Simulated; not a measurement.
Input (X2C-CCSD(T)/cc-pVTZ-DK):

Input:
```yaml
crystal:
  periodic: [false, false, false]
  atoms:
    - {symbol: C, position_ang: [-0.00606224, -0.08532816, -1.27779952]}
    - {symbol: C, position_ang: [-0.01196846, 0.00039183, -0.00961282]}
    - {symbol: H, position_ang: [0.06598111, 0.81576917, -1.88655018]}
    - {symbol: H, position_ang: [-0.09649583, -1.05817381, -1.76064226]}
    - {symbol: O, position_ang: [0.10755480, 0.07163896, 1.20502751]}
    - {symbol: H, position_ang: [-0.72173954, 0.17891092, 1.73144643]}
basis:
  gaussian:
    orbitals: cc-pVTZ-DK
total_charge: 1
magnetization: {spin_polarized: false}
correlation: {method: ccsd_t, electrons: outside_noble_gas}
```

Output:

```
Functional definition: HF
integrals: 0.24 GiB planned
765 factors; integrals over basis functions are off by at most 1.2e-3 eV
mean field: 0.28 GiB planned
mean field evaluation 1: about -4136.2535 eV, gradient 4.3e1 eV
mean field evaluation 2: about -4136.2566 eV, gradient 4.3e1 eV
mean field evaluation 4: about -4139.6210 eV, gradient 4.3e0 eV
mean field evaluation 8: about -4139.7063 eV, gradient 6.1e-1 eV
mean field evaluation 16: about -4139.6178 eV, gradient 4.3e0 eV
mean field -4139.70959941 eV, -152.1315217822 hartree, gradient 2.9e-6 eV, S^2 0.000000; 0 other end points of the search recorded, 0 dependent functions left out
3 core orbitals not correlated
reference -4139.70959941 eV, -152.1315217822 hartree; 8, 8 occupied and 121, 121 virtual orbitals, 765 factors
second order -14.25932373 eV of doubles, -0.00000000 eV of singles
coupled cluster: 0.50 GiB planned
cycle   1  -14.28398426 eV  change   -2.5e-2 eV  update   9.5e-2
cycle   2  -14.67221482 eV  change   -3.9e-1 eV  update   3.1e-2
cycle   3  -14.78321589 eV  change   -1.1e-1 eV  update   1.8e-2
cycle   4  -14.77140552 eV  change    1.2e-2 eV  update   4.7e-3
cycle   5  -14.76896368 eV  change    2.4e-3 eV  update   1.8e-3
cycle   6  -14.76950023 eV  change   -5.4e-4 eV  update   5.5e-4
cycle   7  -14.76911291 eV  change    3.9e-4 eV  update   1.7e-4
cycle   8  -14.76905623 eV  change    5.7e-5 eV  update   4.5e-5
cycle   9  -14.76907021 eV  change   -1.4e-5 eV  update   1.3e-5
perturbative correction -0.65385543 eV, -0.0240287437 hartree
Total energy: -4155.13252504 eV, -152.6983038453 hartree
Relativity: scalar
```
